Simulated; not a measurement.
The input, for the program:

```yaml
crystal:
  periodic: [false, false, false]
  atoms:
    - {symbol: Si, position_ang: [0.000000, 0.000000, 0.000000]}
    - {symbol: B, position_ang: [0.000000, 0.000000, 3.329000]}
basis:
  gaussian: {orbitals: "6-31G*"}
total_charge: 1
magnetization: {spin_polarized: false, initial_magnetization: 2}
correlation: {method: fic_mrcisd_q, electrons: valence, active_space: {window: {electrons: 4, orbitals: 4}, states: [{multiplicity: 3, weights: []}]}}
```

```sh
$ dft run in.yaml --threads 1 --pin off --events-out ev --progress --plain --max-ram 2393MiB
```

(1) How does this run end?

Results:

(1) Refused. The input was made wrong on purpose (impossible set of states or weights), so the run isn't a sound calculation of what was asked.
```
Error: set 0 has no weights, but each of its states needs one positive weight
```

Timing: the run behind this (2 atoms in its input) lasted 0.03 s of wall time on one thread of Arm Neoverse V1. The host was shared, and the program was a development build.
